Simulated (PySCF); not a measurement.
Point groups of optimised structures. Computed with PBE0-D3(BJ)/def2-SVP geometry optimisation, gas phase (PySCF 2.14.0). The symmetry is that of the one conformer found, every atom within 0.08 Å of its image; none is proved a minimum here.

Question: `O=N`: symmetry, top, dipole?

Answer: Cs; near-prolate asymmetric top; symmetry number 1; 2 operations, which sort the 3 atoms into 3 sets; dipole 1.69 D, in the ab plane, which is the mirror.

Question: `B=S` (hydrogen boron sulfide): symmetry, top, dipole?

Answer: C∞v; linear; symmetry number 1; dipole 1.38 D, along the axis.

Question: `[CH2:1]=[CH:2][CH2:3][SiH2:4][AsH2:5]` with C1–C2–C3–Si4 104°, C2–C3–Si4–As5 52°, C3–Si4–As5–H -82° and -175°: symmetry, top, dipole?

Answer: C1; asymmetric top; symmetry number 1; this conformer is chiral (no improper operation); dipole 0.63 D.

Question: Point group, rotor type and polarity of `[F][Cr]` [sextet]?

Answer: C∞v; linear; symmetry number 1; dipole 3.99 D, along the axis.

Question: Point group, rotor type and polarity of `F[C@@H]1C=C[C@H]1F`?

Answer: C2; asymmetric top; symmetry number 2; 2 operations, which sort the 10 atoms into 5 sets; this conformer is chiral (no improper operation); dipole 1.80 D, along b, the twofold axis; A, B, C = 5677, 3414, 2356 MHz.

Question: Point group, rotor type and polarity of `C=C1C(Cl)=C1Cl`?

Answer: C2v; asymmetric top; symmetry number 2; 4 operations, which sort the 8 atoms into 5 sets; dipole 0.93 D, along b, the twofold axis.

Run times: 6 timed runs behind this (PBE0-D3(BJ)/def2-SVP geometry optimisation; inputs of 2 to 14 atoms) took 2.3 s to 2.7 min of wall time each (median 9.1 s), on one thread of Arm Neoverse N1 or Arm Neoverse V1 (where recorded). Some hosts were shared with other jobs, which can slow a run.
